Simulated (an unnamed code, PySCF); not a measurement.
Gas-phase reaction (SMILES): CN (CH5N) -> [CH3] (CH3) + [NH2] (NH2); the C-N bond at the site shown breaks (other sites are not compared here).

Structures are relaxed separately at B3LYP-D3(BJ)/def2-TZVP in the unnamed code. Correlated levels leave the core frozen unless marked. UHF or UKS for open shells. Spin-orbit coupling is left out. No relativistic terms. CBS marks a two-point X^-3 extrapolation of the correlation energy; Hartree-Fock from the larger set. The bracket is a focal-point correction in the basis named. Thermal terms are rigid-rotor harmonic-oscillator values from B3LYP-D3(BJ) frequencies (PySCF) at 298.15 K and 1 atm. 1 Eh = 627.5095 kcal/mol. Electronic entropy comes from spin alone.

| species | E, RI-MP2/CBS(aug-cc-pVTZ,aug-cc-pVQZ)+[CCSD(T)-MP2]/aug-cc-pVTZ (unnamed code) (Eh) | E, PBE0-D4/def2-TZVPD (unnamed code + dftd4) (Eh) | H - E (Eh) | G - E (Eh) |
|---|---|---|---|---|
| CN (CH5N) | -95.75128 | -95.78053 | 0.06816 | 0.04085 |
| [CH3] (CH3) | -39.78163 | -39.79966 | 0.03371 | 0.01164 |
| [NH2] (NH2) | -55.82323 | -55.83655 | 0.02268 | 0.00058 |

Question: Work out ΔE and ΔH, ΔG, ΔS and the equilibrium constant at 298.15 K at the first level, then ΔH at the second.

Answer: 
1. ΔE = [(-39.78163) + (-55.82323)] - [(-95.75128)] = 0.14642 Eh = 91.9 kcal/mol at RI-MP2/CBS(aug-cc-pVTZ,aug-cc-pVQZ)+[CCSD(T)-MP2]/aug-cc-pVTZ.
2. The terms H - E add up to -0.01177 Eh, so ΔH = (0.14642 + (-0.01177))×627.5095 = 84.5 kcal/mol.
3. The terms G - E add up to -0.02863 Eh, so ΔG = 73.9 kcal/mol, and ΔS = (-0.01177 - (-0.02863))×627509.5/298.15 = 35.5 cal/(mol K).
4. log10 K = -ΔG/(RT ln 10) = -54.2, with RT ln 10 = 1.3642 kcal/mol.
5. With ΔH and ΔS taken as constant, ΔG changes sign near ΔH/ΔS = 2380 K, a rough figure that leaves out heat capacities.
6. At PBE0-D4/def2-TZVPD the same steps give ΔE = 90.6 and ΔH = 83.2 kcal/mol, a shift of -1.3 from the first level.
7. Tabulated enthalpies of formation (CN (CH5N) -5.0 kcal/mol, ATcT 1.112; [CH3] (CH3) 35.0 kcal/mol, ATcT 1.112; [NH2] (NH2) 45.1 kcal/mol, G2/97 table) give ΔH = 85.1, so the errors are -0.6 and -1.9 kcal/mol; the tables hold anharmonic motion, scalar relativity, spin-orbit effects, which both levels lack, and core correlation, which the frozen-core level lacks. G2/97 and CRC values are older and not checked against later work.
